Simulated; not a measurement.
## β-phase Si (model structure)

These are PBE-D4 (plane waves, PAW) values and carry that method's errors.

Numerical settings: plane-wave cutoff 500 eV, 16×16×16 k mesh, Fermi–Dirac smearing 0.05 eV, scalar-relativistic PAW data made under PBE.

Cell (relaxed at this level):

Space group I4₁/amd, origin choice 1 (No. 141); a = b = 4.762 Å, c = 2.612 Å, α = β = γ = 90.00°

```
atom  site  symmetry       x       y       z
----  ----  --------  ------  ------  ------
Si      4a      -4m2  0.0000  0.0000  0.0000
```
(The calculation used a cell of 2 atoms; values per cell refer to that cell.)

| Property | Value |
|---|---|
| band gap | none |

Note: the relaxation could raise the start's symmetry but not lower it, so the cell can be a saddle point.

Static lattice: no zero-point or thermal effects.

A model structure was made by putting elements into a prototype or built by hand; it is no filed structure, need not be a known phase, and can be a saddle point held by its symmetry.

The program is a first-principles code.
